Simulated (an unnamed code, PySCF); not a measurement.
## How the smallest direct gap on the k points sampled of zinc-blende BP moves with the method

No measured value is used here.

```
level (code)            value (eV)  cell (Å³/atom)
----------------------  ----------  --------------
LDA (unnamed code)                   [?]           11.68
PBE (unnamed code)                  3.40           11.68
PBE-D4 (unnamed code)               3.44           11.42
PBEsol-D3(BJ) (unnamed code)        3.41           11.30
rVV10 (unnamed code)                3.45           11.89
r²SCAN (unnamed code)               3.60           11.68
HSE06 (unnamed code)                 [?]           11.68
r²SCAN0 (unnamed code)              5.08           11.68
r²SCANh (unnamed code)              4.18           11.68
Hartree–Fock (unnamed code)        10.70           11.68
evGW@PBE (PySCF)               [?]           11.68
G0W0@PBE0 (PySCF)              [?]           11.68
```

**Question.** Some entries are withheld; supply them.

**Answer.** 
- LDA (unnamed code), value (eV): 3.38
- HSE06 (unnamed code), value (eV): 4.34
- evGW@PBE (PySCF), value (eV): 4.61 ± 0.05
- G0W0@PBE0 (PySCF), value (eV): 4.86 ± 0.02

At these levels the smallest gap is indirect and lower: LDA 1.18, PBE 1.24, PBE-D4 1.21, PBEsol-D3(BJ) 1.08, rVV10 1.39, r²SCAN 1.41, HSE06 1.96, r²SCAN0 2.72, r²SCANh 1.93, Hartree–Fock 7.83, evGW@PBE 2.17, G0W0@PBE0 2.45 eV. Computed values are for a static lattice.  A ± on a computed value is a rough bar: the spread of its extrapolation, a floor set from checks against published values, or a statistical error. Values are at the measured cell; PBE-D4 at the level's own relaxed cell; PBEsol-D3(BJ) at the level's own equilibrium cell; rVV10 at the level's own relaxed cell. Cutoffs and k meshes differ between the levels. The unnamed code's density-functional and Hartree–Fock values are scalar-relativistic unless marked +SOC, with PAW data made under PBE.
